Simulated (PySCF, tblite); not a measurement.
Isomers of C3H9O2P, one GFN2-xTB conformer each. Single-point energies are computed at PBE0/pcSseg-1 (PySCF, gas phase, no added dispersion term), electronic only.

```
        SMILES  GFN2-xTB relative energy (kcal/mol)
 COC[P@H](C)=O                                 34.0
 CC[P@H](=O)CO                                 30.1
CC[P@](C)(=O)O                                  0.0
```

Conformers: `[CH3:1][O:2][CH2:3][P@H:4]([CH3:5])=[O:6]` with C1–O2–C3–P4 58°, O2–C3–P4–C5 167°; `[CH3:1][CH2:2][P@H:3](=[O:4])[CH2:5][OH:6]` with C1–C2–P3–O4 -168°, C2–P3–C5–O6 72°, P3–C5–O6–H 49°; `[CH3:1][CH2:2][P@:3]([CH3:4])(=[O:5])[OH:6]` with C1–C2–P3–C4 -55°, C2–P3–O6–H 120°.

What does PBE0/pcSseg-1 give for the same structures?

| SMILES | PBE0/pcSseg-1 E (Eh) | PBE0/pcSseg-1 (kcal/mol) | GFN2-xTB (kcal/mol) | point group |
| --- | --- | --- | --- | --- |
| CC[P@](C)(=O)O | -611.12164 | 0.0 | 0.0 | C1 |
| CC[P@H](=O)CO | -611.06246 | 37.1 | 30.1 | C1 |
| COC[P@H](C)=O | -611.04343 | 49.1 | 34.0 | C1 |

Both levels put the same isomer lowest; measured from each level's own lowest isomer, the values differ by up to 15.1 kcal/mol (COC[P@H](C)=O: 34.0 against 49.1). As drawn, the lowest has an O–H bond, which the highest lacks.

Which frontier levels, dipoles and rotational constants go with these structures?

```tsv
SMILES	HOMO (eV, PBE0/pcSseg-1)	LUMO (eV)	dipole (D)	A, B, C (MHz)
CC[P@](C)(=O)O	-7.68	0.98	2.81	3833, 2256, 2143
CC[P@H](=O)CO	-7.50	1.02	3.48	3670, 2204, 1665
COC[P@H](C)=O	-7.25	0.98	4.31	5399, 1844, 1582
```

What happens when harmonic zero-point energies from GFN2-xTB frequencies are added?

```csv
SMILES,ZPE (kcal/mol),electronic (kcal/mol),with ZPE (kcal/mol)
CC[P@](C)(=O)O,75.1,0.0,0.0
CC[P@H](=O)CO,74.6,37.1,36.7
COC[P@H](C)=O,74.1,49.1,48.1
```

The zero-point energies span 1.0 kcal/mol. The order is unchanged.

Wall times with 15 atoms in the input, where recorded: PBE0/pcSseg-1 NMR shielding in PySCF (3 runs), 14 to 49 s each. They ran on one thread of Intel Xeon 6975P-C (where recorded). Each time covers all that its run computed. Some hosts were shared with other jobs, which can slow a run.
